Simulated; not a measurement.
C3H9NO, SMILES `CC(N)CO`, relaxed with RKS PBE0-D4/def2-TZVP from a PBE-D4/def2-SVP geometry. The force threshold is 0.005 eV/Å; the program also tests the step.

The species carries charge 0 and has multiplicity 1.

Start:

```xyz
14

C     0.531   -0.147   -1.362
C    -0.339    0.331   -0.201
N     0.464    1.188    0.690
C    -0.808   -0.850    0.678
O     0.291   -1.420    1.345
H     1.370   -0.759   -0.977
H     0.948    0.706   -1.937
H    -0.058   -0.771   -2.063
H    -1.240    0.849   -0.614
H    -0.145    1.744    1.304
H     1.028    1.856    0.151
H    -1.589   -0.475    1.393
H    -1.298   -1.627    0.052
H     0.845   -0.625    1.543
```

| step | energy (eV) | largest force (eV/Å) | largest move (Å) |
| --- | --- | --- | --- |
| 1 | -6789.8005 | 0.669 | 0.000 |
| 2 | -6789.8562 | 0.258 | 0.028 |
| 3 | -6789.8656 | 0.051 | 0.034 |
| 4 | -6789.8667 | 0.037 | 0.030 |
| 5 | -6789.8672 | 0.024 | 0.018 |
| 6 | -6789.8672 | 0.012 | 0.003 |
| 7 | -6789.8672 | 0.003 | 0.003 |

End:

```xyz
14

C     0.538   -0.144   -1.348
C    -0.332    0.332   -0.200
N     0.451    1.210    0.667
C    -0.810   -0.828    0.667
O     0.264   -1.455    1.317
H     1.397   -0.701   -0.971
H     0.903    0.699   -1.941
H    -0.029   -0.799   -2.013
H    -1.221    0.831   -0.615
H    -0.148    1.742    1.286
H     0.997    1.869    0.128
H    -1.544   -0.450    1.397
H    -1.316   -1.578    0.052
H     0.851   -0.728    1.572
```

Hardware: 4 threads of an Arm Neoverse V2 on a shared host. Wall time 33 s, peak host memory 0.51 GiB.
